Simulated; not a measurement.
A run for the program: R-CCSD(T)/aug-cc-pVDZ on CH3F (SMILES CF) with ghost functions, monomers drawn apart or pushed together.

Input:
```yaml
crystal:
  periodic: [false, false, false]
  atoms:
    - {symbol: C, position_ang: [0.22924246, -0.55935229, 3.96824435]}
    - {symbol: F, position_ang: [1.46378251, -0.18573129, 3.42548491]}
    - {symbol: H, position_ang: [-0.07267118, 0.20244623, 4.68752755]}
    - {symbol: H, position_ang: [-0.48979557, -0.63247193, 3.15342736]}
    - {symbol: H, position_ang: [0.35184798, -1.52139700, 4.46657760]}
basis:
  gaussian:
    orbitals: aug-cc-pVDZ
    ghost_atoms:
      - {symbol: N, position_ang: [0.00140146, -0.17523242, 0.29841784]}
      - {symbol: H, position_ang: [0.23762390, -0.88215015, -0.38847313]}
      - {symbol: H, position_ang: [-0.14930473, 0.69280266, -0.20278622]}
      - {symbol: H, position_ang: [0.81220576, -0.04631168, 0.89496808]}
magnetization: {spin_polarized: false}
correlation: {method: ccsd_t, electrons: outside_noble_gas}
scf: {lower_state_search: off}
```

It printed:

```
WARN dft: RAYON_NUM_THREADS=1 ignored (pool sized by the plan → 1); use --threads N
Functional definition: HF
these checks for a lower state are left out or cut short: stability, starts, cluster_reference, orbital_swaps, neighbouring_geometries, increment
integrals: 0.21 GiB planned
1080 factors; integrals over basis functions are off by at most 5.9e-4 eV
mean field: 0.24 GiB planned
mean field evaluation 1: about -3783.0023 eV, gradient 2.1e1 eV
mean field evaluation 2: about -3783.0027 eV, gradient 2.1e1 eV
mean field evaluation 4: about -3783.9292 eV, gradient 2.4e0 eV
mean field evaluation 8: about -3783.9435 eV, gradient 3.3e-5 eV
mean field -3783.94350661 eV, -139.0573590188 hartree, gradient 1.3e-6 eV, S^2 0.000000; 0 other end points of the search recorded, 0 dependent functions left out
2 core orbitals not correlated
reference -3783.94350661 eV, -139.0573590188 hartree; 7, 7 occupied and 114, 114 virtual orbitals, 1080 factors
second order -9.79651430 eV of doubles, -0.00000000 eV of singles
coupled cluster: 0.62 GiB planned
cycle   1  -10.05500017 eV  change   -2.6e-1 eV  update   7.1e-2
cycle   2  -10.29123332 eV  change   -2.4e-1 eV  update   2.0e-2
cycle   3  -10.35528164 eV  change   -6.4e-2 eV  update   9.6e-3
cycle   4  -10.35300605 eV  change    2.3e-3 eV  update   1.6e-3
cycle   5  -10.35248464 eV  change    5.2e-4 eV  update   6.0e-4
cycle   6  -10.35275747 eV  change   -2.7e-4 eV  update   1.6e-4
cycle   7  -10.35276529 eV  change   -7.8e-6 eV  update   5.1e-5
cycle   8  -10.35274585 eV  change    1.9e-5 eV  update   1.6e-5
cycle   9  -10.35274737 eV  change   -1.5e-6 eV  update   5.2e-6
perturbative correction -0.25441261 eV, -0.0093494909 hartree
Total energy: -3794.55066658 eV, -139.4471649580 hartree
Checks for a lower state left out: stability, starts, cluster_reference, orbital_swaps, neighbouring_geometries, increment
```

The run converged.

Cost: about 10 core-seconds (a rough figure).
